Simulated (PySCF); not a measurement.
Static response to an electric field

Species: 1-aminopyrrolidine, C₄H₁₀N₂.
Geometry (GFN2-xTB, normal-mode sample at 300 K, Å), atoms numbered from 1 in this order:
```xyz
16
C4H10N2 angstrom
N      2.0622    0.1754    0.3587
N      0.9718   -0.0122   -0.5064
C      0.1315    1.1334   -0.5943
C     -1.3523    0.7380   -0.2271
C     -1.0953   -0.6247    0.4900
C      0.1413   -1.1720   -0.1678
H      2.6061   -0.7654    0.4905
H      1.7241    0.4568    1.3957
H      0.3661    1.5019   -1.5690
H      0.4609    1.8396    0.1922
H     -1.9623    0.4552   -1.0940
H     -1.8237    1.4766    0.4259
H     -1.0482   -0.5516    1.5995
H     -1.9515   -1.3376    0.3471
H     -0.1296   -1.6301   -1.0837
H      0.7607   -1.8764    0.4872
```

Level: CAM-B3LYP/def2-SVPD (PySCF), static field, nuclei fixed, core orbitals frozen in the response. The polarisability tensor in these axes (au):

```
x   69.57 -0.61  2.54
y   -0.61 64.98 -1.59
z    2.54 -1.59 61.24
```

What are the eigenvalues, a third of the trace, and Δα (Δα² = ½Σ(αi − αj)² over the three pairs)?

Principal values 60.13, 65.18 and 70.48 au; mean 65.26 au = 9.67 Å³ = 10.76 × 10⁻⁴⁰ C²·m²/J; Δα = 8.96 au (14 % of the mean).

What is the dipole moment, and where does it point?

(-1.51, -1.00, 1.28) D, 2.22 D in size, pointing from the negative to the positive side. Measured along this direction, the outermost atoms are H9 at the negative end and H14 at the positive end.

Sum over states: ᾱ = Σ f/ω², ω in Eh. What share falls to these 5 lowest TDDFT singlets (eV, f)? 5.12, 0.0294; 5.97, 0.0100; 6.31, 0.0206; 6.56, 0.0083; 6.67, 0.0029.

They add up to 1.61 au, 2.5 % of the 65.26 au; the largest single term is 0.83 au, from the state at 5.12 eV. Terms in order: 0.83, 0.21, 0.38, 0.14, 0.05 au. Higher excitations give the rest. The strengths listed sum to 0.071.

What depolarisation ratio follows for Rayleigh scattering of linearly polarised light, taking the static tensor?

ρ = 3Δα²/(45ᾱ² + 4Δα²) = 240.9/(191675 + 321.2) = 0.00125.

Refractivity n − 1 of an ideal gas of it at 400 K and 1 atm, from the electronic α?

N = p/kT = 1.8347 × 10¹⁹ cm⁻³, so n − 1 = 2π × N × 9.67 × 10⁻²⁴ cm³ = 1115 × 10⁻⁶ at long wavelengths.

Along which axes do the principal values lie, and how far do the nuclei extend along each?

Largest value along (0.94, -0.19, 0.29), where the nuclei span 4.98 Å; middle along (0.26, 0.94, -0.22), 3.68 Å; least along (-0.23, 0.28, 0.93), 3.01 Å. The response follows the extents in order.

The geometry is no minimum: it is one classical normal-mode sample at 300 K about the GFN2-xTB minimum, 0.72 eV above it at that level.

The TDDFT CAM-B3LYP/def2-SVPD run behind this (16 atoms in its input) took 98 s (wall time) on one thread (processor not recorded).
